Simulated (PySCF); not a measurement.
# One molecule, a ladder of functionals, a line

Molecule: SMILES CC(C)S, C3H8S.

Molfile (atoms numbered from 1):
```
C3H8S
     RDKit          3D

 12 11  0  0  0  0  0  0  0  0999 V2000
    0.8239    1.0085   -0.2925 C   0  0  0  0  0  0  0  0  0  0  0  0
    0.1557   -0.0888    0.5200 C   0  0  0  0  0  0  0  0  0  0  0  0
   -1.2793   -0.3487    0.0901 C   0  0  0  0  0  0  0  0  0  0  0  0
    1.1518   -1.6262    0.5399 S   0  0  0  0  0  0  0  0  0  0  0  0
    0.2552    1.9498   -0.2160 H   0  0  0  0  0  0  0  0  0  0  0  0
    0.8676    0.7323   -1.3590 H   0  0  0  0  0  0  0  0  0  0  0  0
    1.8514    1.1913    0.0514 H   0  0  0  0  0  0  0  0  0  0  0  0
    0.1623    0.2013    1.5849 H   0  0  0  0  0  0  0  0  0  0  0  0
   -1.3177   -0.6826   -0.9598 H   0  0  0  0  0  0  0  0  0  0  0  0
   -1.7474   -1.1258    0.7104 H   0  0  0  0  0  0  0  0  0  0  0  0
   -1.8809    0.5719    0.1705 H   0  0  0  0  0  0  0  0  0  0  0  0
    1.0728   -1.8656   -0.7887 H   0  0  0  0  0  0  0  0  0  0  0  0
  1  2  1  0
  2  3  1  0
  2  4  1  0
  1  5  1  0
  1  6  1  0
  1  7  1  0
  2  8  1  0
  3  9  1  0
  3 10  1  0
  3 11  1  0
  4 12  1  0
M  END
```

GIAO shieldings (ppm, equivalent atoms averaged) in PySCF on the PBE0-D3(BJ)/def2-SVP geometry, basis pcSseg-2, gas phase, non-relativistic:

| functional | exact exchange (%) | σ(C2) | σ(C1/C3) |
| --- | --- | --- | --- |
| BLYP | 0 | 130.4 | 141.0 |
| BP86 | 0 | 136.6 | 145.9 |
| PBE | 0 | 136.8 | 146.1 |
| B3LYP | 20 | 137.4 | 146.2 |
| PBE0 | 25 | 144.8 | 152.0 |
| mPW1PW91 | 25 | 144.1 | 151.5 |
| HF | 100 | 158.4 | 161.6 |

Task: Fit each shielding as a line in the percentage of exact exchange.

Result: σ(C2) = 135.4 + 0.24 x (rms 2.8 ppm); σ(C1/C3) = 145.0 + 0.17 x (rms 2.3 ppm). The functionals also differ in their semilocal parts, which the line can't hold; Hartree–Fock has no correlation at all.

Task: What does the line predict for BHandHLYP (50 %), and what does the run give?

Result: σ(C2): 147.4 predicted, 145.9 computed; σ(C1/C3): 153.5 predicted, 152.4 computed ppm.

Run times: 8 timed runs behind this (inputs of 12 atoms) took 11 to 54 s of wall time each (median 25 s), on one thread of Arm Neoverse V2 (where recorded). Among them: HF/pcSseg-2 NMR shielding, 11 s; B3LYP/pcSseg-2 NMR shielding, 20 s; mPW1PW91/pcSseg-2 NMR shielding, 21 s; BP86/pcSseg-2 NMR shielding, 29 s; BLYP/pcSseg-2 NMR shielding, 30 s; BHandHLYP/pcSseg-2 NMR shielding, 54 s. The times give a sense of scale, and aren't a controlled comparison. Some hosts were shared with other jobs.
